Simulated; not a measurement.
Input:

```yaml
crystal:
  periodic: [false, false, false]
  atoms:
    - { symbol: B, position_ang: [0.0, 0.0, 0.0] }
    - { symbol: "N", position_ang: [0.0, 0.0, 1.9] }
    - { symbol: H, position_ang: [-0.877, -0.2713, 2.43] }
    - { symbol: H, position_ang: [0.877, 0.2713, 2.43] }
    - { symbol: H, position_ang: [1.0305, 0.0, -0.595] }
    - { symbol: H, position_ang: [-1.0305, 0.0, -0.595] }
    - { symbol: Cl, position_ang: [-0.2702, 2.0319, 0.6811] }
    - { symbol: H, position_ang: [-0.1503, 1.1304, 1.745] }
basis:
  gaussian: { orbitals: def2-mTZVP }
hamiltonian:
  xc: pbe0
relax:
  f_tol: 0.15
  max_steps: 25
  restrain:
    - { distance: [0, 6], at: 3.06, k: 30.0 }
    - { distance: [7, 1], at: 2.26, k: 30.0 }
    - { distance: [0, 1], at: 1.55, k: 30.0 }
    - { distance: [7, 6], at: 1.37, k: 30.0 }
```

Command:

```bash
$ dft run input.yaml --threads 1 --pin off --max-ram 2048MiB --backend cpu --events-out ev --progress --plain --runs-dir out
```

Hardware: 1 thread of Arm Neoverse V1, on a shared host.

Problem. Roughly how long does this run take, and how much memory?

Solution. 26 s, with a peak of 0.15 GiB, for 9 ionic steps.
